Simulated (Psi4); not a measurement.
**H3S+ (sulfonium): a first try and a second**

Aim: the energy in a field of H3S+ (sulfonium) at tau-HCTH/3-21G (Cholesky decomposition, IEF-PCM acetone, dipole perturbation λ (added as +λ·μ, a field of −λ) (0, 0, 0.001) a.u.).

The results are computed with Psi4 1.11.

10 further runs of the same task are left out: 2 that didn't finish, 8 set aside as unsound or not needed.

**1. The system as given**

The species is H3S+ (4 atoms), meant as a singlet with charge +1. As SMILES, `[SH3+]`. The shape is that of a GFN2-xTB optimisation.

Bond lengths: S1–H2 1.356 Å, S1–H3 1.355 Å, S1–H4 1.355 Å. Angles: H2–S1–H3 93.7°, H2–S1–H4 93.7°, H3–S1–H4 93.7°.

**2. The input as first written**

File h3s.inp:

```
memory 1.6 GB

molecule {
  1 1
  S      0.301620    -0.100910    -0.445950
  H      0.848020     0.280920     0.734350
  H     -0.494150    -1.037930     0.125030
  H     -0.655500     0.857920    -0.413440
  symmetry c1
  no_reorient
  no_com
}

set {
  scf_type       ri
  perturb_h      true
  perturb_with   dipole
  perturb_dipole [0.0, 0.0, 0.001]
  pcm            true
}

pcm = {
  Units = Angstrom
  Medium {
    SolverType = IEFPCM
    Solvent = Acetone
  }
  Cavity {
    Type = GePol
    RadiiSet = Bondi
    Scaling = True
    Area = 0.3
    Mode = Implicit
  }
}

E, wfn = energy("t-hcth/3-21G", return_wfn=True)
```

Command:

```bash
$ psi4 -n 1 h3s.inp h3s.out
```

h3s.out:

```text
Psi4 1.11 release

RuntimeError:
Fatal Error: RI is not a valid choice

Printing out the relevant lines from the Psithon --> Python processed input file:
      symmetry c1
      no_reorient
      no_com
    """)
    core.IO.set_default_namespace("")
--> core.set_global_option("SCF_TYPE", "ri")
    core.set_global_option("PERTURB_H", "true")
    core.set_global_option("PERTURB_WITH", "dipole")
    core.set_global_option("PERTURB_DIPOLE", [0.0, 0.0, 0.001])
    core.set_global_option("PCM", "true")
    parsedFile = os.path.join(os.getcwd(), '@pcmsolver.7371.359bf353')

!----------------------------------------------------------------------------------!
!                                                                                  !
! Fatal Error: RI is not a valid choice                                            !
!                                                                                  !
!----------------------------------------------------------------------------------!

    Psi4 run time: 0:00:00.04
```

Wall time 1.1 s (1 thread of AMD EPYC 7B13 (Zen 3), shared host); peak memory 0.13 GiB.

**3. What went wrong**

The input was rejected.

The telling line is `Fatal Error: RI is not a valid choice`. Cause: an option has a value that the program doesn't accept. Among its listed settings the sound run differs in this, and the input shows the rest: integrals cd in place of ri; integral approximation Cholesky in place of program's default.

**4. Second attempt**

File input.dat:

```
memory 1.6 GB

molecule {
  1 1
  S      0.301620    -0.100910    -0.445950
  H      0.848020     0.280920     0.734350
  H     -0.494150    -1.037930     0.125030
  H     -0.655500     0.857920    -0.413440
  symmetry c1
  no_reorient
  no_com
}

set scf_type cd
set perturb_h true
set perturb_with dipole
set perturb_dipole [0.0, 0.0, 0.001]
set pcm true

pcm = {
  Units = Angstrom
  Medium {
    SolverType = IEFPCM
    Solvent = Acetone
  }
  Cavity {
    Type = GePol
    RadiiSet = Bondi
    Scaling = True
    Area = 0.3
    Mode = Implicit
  }
}

result, w = energy("t-hcth/3-21G", return_wfn=True)
print_variables()
```

Command:

```bash
$ psi4 -i input.dat -o output.dat -n 1
```

output.dat:

```text
[...]
  Running in c1 symmetry.
[...]
  Nuclear repulsion =   19.530509935639586
[...]
  Multiplicity = 1
[...]
  Nalpha       = 9
  Nbeta        = 9
[...]
    Number of basis functions: 19
[...]
   @RKS iter   1:  -397.84475588627197    1.89187e-01   7.25257e-03 DIIS/ADIIS
[...]
   @RKS iter   6:  -397.85459809343774   -8.33779e-10   3.30204e-07 DIIS
[...]
    Orbital Energies [Eh]
    ---------------------
    Doubly Occupied:
       1A    -87.538146     2A     -7.834766     3A     -5.870828
       4A     -5.870789     5A     -5.863920     6A     -0.845283
       7A     -0.514143     8A     -0.513831     9A     -0.402339
[...]
  @RKS Final Energy:  -397.85459809343774
   => Energetics <=
    Nuclear Repulsion Energy =             19.5305099356395857
    One-Electron Energy =                -581.8993201489030298
    Two-Electron Energy =                 191.1688440374557558
    DFT Exchange-Correlation Energy =     -26.5365663959281086
    Empirical Dispersion Energy =           0.0000000000000000
    VV10 Nonlocal Energy =                  0.0000000000000000
    PCM Polarization Energy =              -0.1180655217019204
    Total Energy =                       -397.8545980934377440
[...]
 Multipole Moments:
 ------------------------------------------------------------------------------------
     Multipole            Electronic (a.u.)      Nuclear  (a.u.)        Total (a.u.)
 ------------------------------------------------------------------------------------
 L = 1.  Multiply by 2.5417464519 to convert [e a0] to [Debye]
 Dipole X            :         -8.7085607            8.5496690           -0.1588917
 Dipole Y            :          2.9139439           -2.8603839            0.0535600
 Dipole Z            :         12.8585855          -12.6408694            0.2177161
 Magnitude           :                                                    0.2748009
[...]
```

It took 3.3 s on 1 thread of AMD EPYC 7B13 (Zen 3), shared host; peak memory 0.31 GiB.

**5. Summary of results**

At tau-HCTH/3-21G (Cholesky decomposition, IEF-PCM acetone, dipole perturbation λ (added as +λ·μ, a field of −λ) (0, 0, 0.001) a.u.):

```
                  quantity          value
              total energy  -397.85460 Eh
             HOMO–LUMO gap        9.14 eV
solvent term in the energy  -310.0 kJ/mol
```
